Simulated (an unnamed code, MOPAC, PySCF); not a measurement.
Complex: HF (SMILES F) (first 2 atoms) with HF (SMILES F); geometry from B3LYP-D3(BJ)/def2-TZVP, rigid monomers moved along the line of their centres of mass till H2···F3 is 2.53 Å.
(charge 0, multiplicity 1):
```xyz
4

F     -0.08442     0.71660    -0.14916
H     -0.04781     0.55089     0.76704
F      0.48259    -0.28270     3.09221
H      1.15747    -0.91947     3.08952
```

Counterpoise-corrected where a basis set is named; no monomer relaxation. Rows marked so take none.

Rows in 3-21G, STO-3G carry no dispersion term and start afresh at each structure. The state that PM7 reach isn't checked; PM7 holds dispersion and hydrogen-bond terms.

Codes used: the unnamed code with Gaussian orbitals; MOPAC for PM7 (differences of heats of formation); PySCF for 3-21G rows, STO-3G rows. Each number belongs to the level named beside it.

Question: One of these levels gives -2.73 kcal/mol for the interaction energy. Name it.
A. HF/STO-3G (no counterpoise)
B. B3LYP/3-21G (no counterpoise)
C. r2SCAN/def2-TZVPPD
D. PM7

Answer: C, r2SCAN/def2-TZVPPD. The others give -0.49 (PM7), -1.29 (HF/STO-3G (no counterpoise)), -5.43 (B3LYP/3-21G (no counterpoise))
